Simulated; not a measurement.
**BH4NO (built from SMILES NBO): search for a transition state**

Aim: find the saddle point of a 1,2-elimination that is to form O2–H4 and break B1–O2, N3–H4, prove it by its vibrations, and relax downhill on both sides to see what it joins.

Computed with an electronic-structure code, Gaussian basis. Level: PBE0-D4, def2-SVP first, then def2-TZVP.

114 further runs of the same task are left out: 114 set aside as unsound or not needed.

### Step 1. The starting structure

The guess: 7 atoms, charge 0, spin multiplicity 1.

Atoms are counted from 1 here; the program's logs count them from 0.

Bond lengths: B1–N3 1.330 Å, B1–H5 1.155 Å, O2–H6 0.959 Å, N3–H7 1.003 Å. Angles: N3–B1–H5 148.7°, B1–N3–H7 137.8°.

As a file:

```mol
BH4NO
  3D, bonds by distance, orders not assigned

  7  4  0  0  0  0  0  0  0  0999 V2000
    0.0371    0.6176    0.3561 B   0  0
   -0.1390   -1.0825    0.7183 O   0  0
   -0.2109    0.4391   -0.9382 N   0  0
   -0.3255   -0.8328   -0.5244 H   0  0
    0.2797    1.3404    1.2232 H   0  0
    0.7063   -1.4884    0.9188 H   0  0
   -0.3478    1.0065   -1.7538 H   0  0
  1  3  8  0
  1  5  8  0
  2  6  8  0
  3  7  8  0
M  END
```

Distances that are to change: O2–H4 1.28 Å, B1–O2 1.75 Å, N3–H4 1.34 Å.

### Step 2. Relaxing the guess with the reacting distances held

Input file hold/in.yaml:

```yaml
crystal:
  periodic: [false, false, false]
  atoms:
    - {symbol: B, position_ang: [0.037100, 0.617600, 0.356100]}
    - {symbol: O, position_ang: [-0.139000, -1.082500, 0.718300]}
    - {symbol: N, position_ang: [-0.210900, 0.439100, -0.938200]}
    - {symbol: H, position_ang: [-0.325500, -0.832800, -0.524400]}
    - {symbol: H, position_ang: [0.279700, 1.340400, 1.223200]}
    - {symbol: H, position_ang: [0.706300, -1.488400, 0.918800]}
    - {symbol: H, position_ang: [-0.347800, 1.006500, -1.753800]}
basis:
  gaussian: {orbitals: def2-SVP}
hamiltonian: {xc: pbe0, dispersion: d4}
relax: {f_tol: 0.08, max_steps: 120, escape_saddle: false, constraints: [{distance: [1, 3]}, {distance: [0, 1]}, {distance: [2, 3]}]}
```

Run with:

```console
dft run in.yaml --threads 2 --pin off --events-out ev --progress --plain --max-ram 4352MiB
```

After this run come: Force constants to start from; Saddle search in the small basis; Saddle search in triple zeta; Checking the order of the point; Relaxing after a step of 0.30 Å one way along the mode; Relaxing after a step of 0.30 Å the other way along the mode.

**Question.** What will these runs give? Wanted: imaginary mode; barrier from the start side; barrier from the end side; energy of the step; pairs that change; zero-point energy at the saddle.

The runs gave:

| quantity | value |
| --- | --- |
| imaginary mode | 937i cm⁻¹ |
| barrier from the start side | 279.2 kJ/mol |
| barrier from the end side | 7.4 kJ/mol |
| energy of the step | +271.8 kJ/mol |
| pairs that change | O2–H4 formed, B1–O2 loosened, N3–H4 broken |
| zero-point energy at the saddle | 1.340 eV |

One imaginary mode, 937i cm⁻¹, makes this a first-order saddle. Going downhill both ways gives the intended start and end. A bond meant to break is only loosened at the end: the products stay bound as an adduct. At PBE0-D4/def2-TZVP the electronic barrier is 279.2 kJ/mol, about 113 kT at 298 K, and the step runs 271.8 kJ/mol uphill. A step off the saddle overshot and began above it in energy, so the link to its end is likely but not proven.

Time and hardware: 122 of the runs behind this (inputs of 3 to 7 atoms) took 0.1 to 22 s of wall time each (median 0.7 s), on 2 threads of Intel Xeon 6975P-C. Of these: PBE0-D4/def2-SVP (5 runs, 7 atoms), 0.3 to 13 s each; PBE0-D4/def2-TZVP relaxation (2 runs, 3 to 4 atoms), 0.55 to 2.4 s each; PBE0-D4/def2-TZVP (2 runs, 7 atoms), 9.5 s each; PBE0-D4/def2-TZVP vibrational analysis (5 runs, 3 to 7 atoms), 0.95 to 22 s each. The times give a sense of scale, and aren't a controlled comparison. The hosts were shared with other jobs. The program was a development build.
